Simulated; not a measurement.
in.yaml

```yaml
crystal:
  periodic: [false, false, false]
  atoms:
    - {symbol: Be, position_ang: [-0.369170, 0.000000, 1.000636]}
    - {symbol: Be, position_ang: [0.284947, 0.000000, -1.000636]}
    - {symbol: H, position_ang: [0.049472, 0.000000, 2.281473]}
    - {symbol: H, position_ang: [0.703589, 0.000000, -2.281473]}
basis:
  gaussian: {orbitals: 6-31G}
magnetization: {spin_polarized: true, initial_magnetization: 4}
hamiltonian: {xc: {name: r2SCAN}}
correlation: {method: ccsdt_q, electrons: all}
```

```sh
$ dft run in.yaml --threads 1 --pin off --events-out ev --progress --plain --max-ram 2393MiB
```

Problem. How does this run end?

Solution. Converged. The settings were drawn as a stress test.
```
492 factors; integrals over basis functions are off by at most 1.7e-7 eV
mean field evaluation 1: about -824.7708 eV, gradient 3.2e0 eV
mean field evaluation 2: about -824.7658 eV, gradient 3.2e0 eV
mean field evaluation 4: about -823.9908 eV, gradient 7.9e0 eV
mean field evaluation 8: about -824.9849 eV, gradient 2.2e-2 eV
mean field evaluation 16: about -824.3747 eV, gradient 6.3e0 eV
mean field evaluation 32: about -824.4847 eV, gradient 4.7e0 eV
mean field -824.98500697 eV, -30.3176398112 hartree, gradient 6.5e-6 eV, S^2 6.002578; 5 other end points of the search recorded, 0 dependent functions left out
reference -818.09019558 eV, -30.0642601662 hartree; 7, 3 occupied and 15, 19 virtual orbitals, 492 factors
second order -1.91706394 eV of doubles, -0.32573014 eV of singles
cycle   1  -1.77190861 eV  change   -5.8e-1 eV  update   9.3e-2
cycle   2  -2.10290043 eV  change   -3.3e-1 eV  update   6.3e-2
cycle   3  -2.71086635 eV  change   -6.1e-1 eV  update   4.6e-2
cycle   4  -2.71510344 eV  change   -4.2e-3 eV  update   1.8e-2
...
cycle  25  -2.83783867 eV  change    4.7e-5 eV  update   1.5e-5
cycle  26  -2.83784757 eV  change   -8.9e-6 eV  update   9.6e-6
cycle  27  -2.83784631 eV  change    1.3e-6 eV  update   5.7e-6
cycle  28  -2.83784808 eV  change   -1.8e-6 eV  update   3.8e-6
cycle  29  -2.83785032 eV  change   -2.2e-6 eV  update   2.3e-6
cycle  30  -2.83785171 eV  change   -1.4e-6 eV  update   1.2e-6
cycle  31  -2.83785135 eV  change    3.5e-7 eV  update   5.5e-7
cycle  32  -2.83785064 eV  change    7.1e-7 eV  update   3.5e-7
cycle  33  -2.83785032 eV  change    3.3e-7 eV  update   2.4e-7
cycle  34  -2.83785022 eV  change    9.9e-8 eV  update   1.8e-7
perturbative correction -0.00741034 eV, -0.0002723250 hartree
WARN: these amplitudes may be one of several solutions (largest doubles amplitude 0.15, level shift 10.96 eV)
Total energy: -820.93545614 eV, -30.1688215632 hartree
```

The CCSDT(Q)/6-31G run behind this (4 atoms in its input) took 9.5 s on one thread of Intel Xeon Platinum 8581C. The host was shared, so the time is rough. The program was a development build.
